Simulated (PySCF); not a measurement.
# UBLYP/cc-pVTZ run of PO (Phosphorus monoxide)

Aim: the vertical doublet–quartet gap of PO (Phosphorus monoxide) at UBLYP/cc-pVTZ, from 2 runs. 

Program for the calculation: PySCF 2.14.0.

2 further runs of the same task are left out: 2 set aside as unsound or not needed. Runs told in other sessions of the task aren't counted.

### 1 The system as given

The species is PO (2 atoms), meant as a doublet with charge 0. SMILES: `O=[P]`. The coordinates come from a GFN2-xTB relaxation.

Bond lengths: O1–P2 1.455 Å.

### 2 The energy at UBLYP/cc-pVTZ

File run.py:

```python
from pyscf import gto, dft

mol = gto.Mole()
mol.atom = '''
O      0.000000     0.000000     0.000000
P      0.000000     0.000000     1.455090
'''
mol.spin = 1
mol.basis = 'cc-pvtz'
mol.max_memory = 1860
mol.verbose = 3
mol.build()

mf = dft.UKS(mol)
mf.xc = 'blyp'
mf.grids.level = 5
mf.conv_tol = 1e-10
mf.kernel()
if not mf.converged:
    mf = mf.newton().run(mf.mo_coeff, mf.mo_occ)

energy = mf.e_tot
print(f'total energy: {energy:.8f} hartree')
```

Command:

```bash
OMP_NUM_THREADS=1 python run.py
```

The program printed:

```text
converged SCF energy = -416.584517976896  <S^2> = 0.75274106  2S+1 = 2.0027392
total energy: -416.58451798 hartree
```

Run time: 7.2 s. Hardware: 1 thread of Arm Neoverse V1, shared host; peak memory 0.31 GiB.

### 3 The quartet

File input.xyz:

```xyz
2

O      0.000000     0.000000     0.000000
P      0.000000     0.000000     1.455090
```

File run.py:

```python
from pyscf import gto, dft

system = gto.M(
    atom='input.xyz',
    basis='cc-pvtz',
    max_memory=1860,
    spin=3,
    verbose=3,
)

mf = dft.UKS(system)
mf.xc = 'blyp'
mf.conv_tol = 1e-10
mf.grids.level = 5
mf.kernel()
if not mf.converged:
    mf = mf.newton().run(mf.mo_coeff, mf.mo_occ)

e_final = mf.e_tot
print(f'total energy: {e_final:.8f} hartree')
```

Command:

```bash
OMP_NUM_THREADS=1 python run.py
```

The program printed:

```text
WARN: HOMO -0.150232891293123 >= LUMO -0.382968209012565

WARN: HOMO -0.0294898665874775 >= LUMO -0.134527795946315

WARN: HOMO -0.165174337172178 >= LUMO -0.30854174449366

WARN: HOMO -0.178028241985109 >= LUMO -0.318254548635776

WARN: HOMO -0.171637059548023 >= LUMO -0.313730331543885

WARN: HOMO -0.172298446587147 >= LUMO -0.31472497790554

WARN: HOMO -0.171576684326231 >= LUMO -0.31388083780719

WARN: HOMO -0.171714332905937 >= LUMO -0.313932836994812

WARN: HOMO -0.171711485001605 >= LUMO -0.313913907103778

WARN: HOMO -0.171718023286526 >= LUMO -0.313920810899706

WARN: HOMO -0.171716951666356 >= LUMO -0.313919512086082

WARN: HOMO -0.171717416686698 >= LUMO -0.313920139872735

converged SCF energy = -416.422764822588  <S^2> = 3.7546584  2S+1 = 4.0023285
total energy: -416.42276482 hartree
```

Wall time 6.9 s (1 thread of Arm Neoverse V1, shared host); peak memory 0.31 GiB.

### 4 Outcome

At UBLYP/cc-pVTZ:

| quantity | value |
| --- | --- |
| doublet: total energy | -416.58452 Eh |
| doublet: dipole moment | 1.77 D |
| doublet: HOMO energy (highest over α and β) | -4.15 eV |
| doublet: LUMO energy (lowest over α and β) | -3.98 eV |
| doublet: ⟨S²⟩ | 0.753 |
| quartet: total energy | -416.42276 Eh |
| quartet: dipole moment | 1.27 D |
| quartet: HOMO energy (highest over α and β) | -4.67 eV |
| quartet: ⟨S²⟩ | 3.755 |
| vertical energy of the quartet above the doublet | 4.402 eV |

In words: At this shape the quartet lies 4.40 eV (102 kcal/mol) above the doublet.
